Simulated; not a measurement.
**Structure relaxation of CrB3**

Theory: DFT PBE, scalar-relativistic, plane waves, PAW. Cutoff 420 eV, Γ-centred k mesh, Gaussian smearing, collinear spin, first started from parallel moments.

CrB3 was placed on the sites of a reported Cu3Pd cell (P4/mmm, No. 123), with Cr in place of Pd, B in place of Cu, at a guessed volume.

```yaml
crystal:
  lattice:
    - [3.11019, 0.00000, 0.00000]
    - [0.00000, 3.11019, 0.00000]
    - [0.00000, 0.00000, 3.07822]
  atoms:
    - { symbol: Cr, position: [0.00000, 0.00000, 0.00000] }
    - { symbol: B, position: [0.00000, 0.50000, 0.50000] }
    - { symbol: B, position: [0.50000, 0.00000, 0.50000] }
    - { symbol: B, position: [0.50000, 0.50000, 0.00000] }
```

Steps on the 6×6×6 mesh (4 atoms). 4 of 5 steps are shown, and the free energy counts from the last. Trial steps that were taken back and renewals of the plane-wave basis can be among the rows.

```csv
step,ΔF (meV/atom),V (Å³/atom),P (GPa)
1,12.7,7.44,-11.94
2,2.0,7.25,-5.25
3,-0.5,7.11,0.40
5,0.0,7.12,-0.06
```

The cell was then made exact in the group found at 0.06 Å. A final relaxation ran on a 16×16×16 mesh. The relaxed crystal, Pm-3m (No. 221):

```cif
data_structure
_symmetry_space_group_name_H-M 'Pm-3m'
_symmetry_Int_Tables_number 221
_cell_length_a 3.0563
_cell_length_b 3.0563
_cell_length_c 3.0563
_cell_angle_alpha 90.000
_cell_angle_beta 90.000
_cell_angle_gamma 90.000
_cell_volume 28.55
loop_
_atom_site_label
_atom_site_type_symbol
_atom_site_symmetry_multiplicity
_atom_site_Wyckoff_symbol
_atom_site_fract_x
_atom_site_fract_y
_atom_site_fract_z
_atom_site_occupancy
Cr1 Cr 1 a 0.00000 0.00000 0.00000 1
B1 B 3 c 0.00000 0.50000 0.50000 1
```

```json
{
 "Volume per atom": "7.14 Å³",
 "Density": "4.91 g/cm³",
 "Energy over the elements": "0.45 eV/atom",
 "Gap on the 16×16×16 mesh": "0 eV (a metal)",
 "Net moment per atom": "0.23 μB",
 "Largest site moment": "0.81 μB"
}
```

The zero of energy is the elements' standard structures at the same level; no fitted shifts are applied.

The final run used a 16×16×16 mesh on its 4-atom cell and 0.10 eV smearing. The k mesh leaves about 4 meV/atom of noise in metals.

Symmetry constrained the relaxation, so the result can be a saddle point.

Cost: 3 runs of about 0.64 core-minutes in all, on Intel Xeon 6975P-C (Granite Rapids) (shared hosts).